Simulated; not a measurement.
Two isomers of C3H5NS: A = `CSC1C=N1`, B = `C#CSCN`.

Computed with an electronic-structure code on PBE0-D4/def2-TZVP structures; ΔE is electronic, products minus reactants. CCSD(T)/CBS is the MP2 limit (def2-TZVPP, def2-QZVPP) plus CCSD(T) − MP2 in def2-TZVPP, frozen cores. DFT in def2-TZVPP. Each species was taken in one conformer, which may not be the lowest.

A:

```xyz
10

C    -0.526    1.656    0.499
S     0.817    0.487    0.768
C     0.109   -0.944    0.009
C     0.911   -1.854   -0.765
N     0.215   -1.137   -1.508
H    -1.444    1.312    0.977
H    -0.693    1.811   -0.567
H    -0.223    2.598    0.956
H    -0.821   -1.289    0.456
H     1.654   -2.639   -0.827
```

B:

```xyz
10

C    -0.4231    2.3985   -0.2940
C     0.3961    1.5527   -0.0296
S     1.5329    0.3747    0.3088
C     0.3726   -1.0574    0.6073
N    -0.4888   -1.4208   -0.4552
H    -1.1338    3.1600   -0.5116
H     1.0558   -1.8718    0.8556
H    -0.2051   -0.7981    1.4938
H    -1.1292   -0.6701   -0.6828
H     0.0227   -1.6678   -1.2922
```

Which isomer does CCSD(T)/CBS put lower? Give the gap. (Estimate.)

Computed: B, by 27.2 kJ/mol.

Give E(B) − E(A) in kJ/mol with BLYP-D4, B2PLYP, CCSD(T)/def2-SVP, r2SCAN-D4, MP2/def2-TZVPP, PBE-D4, LDA (SPW92). (Best estimate.)

Computed: BLYP-D4 -35.8, B2PLYP -32.2, CCSD(T)/def2-SVP -7.8, r2SCAN-D4 -22.9, MP2/def2-TZVPP -27.0, PBE-D4 -18.5, LDA (SPW92) -23.8. None reverses the order clearly.

Does the order hold for the free energy at 298.15 K (harmonic terms from PBE0-D4)? (Best estimate.)

The program gave: Yes: G(B) − G(A) = -23.5 kJ/mol, for one conformer each.

Largest T1 diagnostic: 0.013.

At CCSD(T), def2-SVP lies +19.4 kJ/mol from the extrapolated value and def2-TZVPP +3.5 kJ/mol. From BLYP to BHLYP (50 % exact exchange), in def2-TZVPP and without D4, E(B) − E(A) moves by +3.5 kJ/mol.

Wall times of runs on species here (10 atoms): BLYP-D4/def2-TZVPP single point (2 runs), 1.1 to 2.6 s each; PBE0-D4/def2-TZVPP single point (2 runs), 1.6 to 3 s each; CCSD(T)/def2-SVP single point (2 runs), 2.4 to 4.4 s each; MP2/def2-QZVPP single point (2 runs), 15 to 23 s each; PBE0-D4/def2-TZVP relaxation (2 runs), 20 to 34 s each; PBE0-D4/def2-TZVP vibrational analysis (2 runs), 84 s to 2.4 min each. They ran on 4 threads of Intel Xeon Platinum 8488C (where recorded). Some hosts were shared with other jobs. The program was a development build.
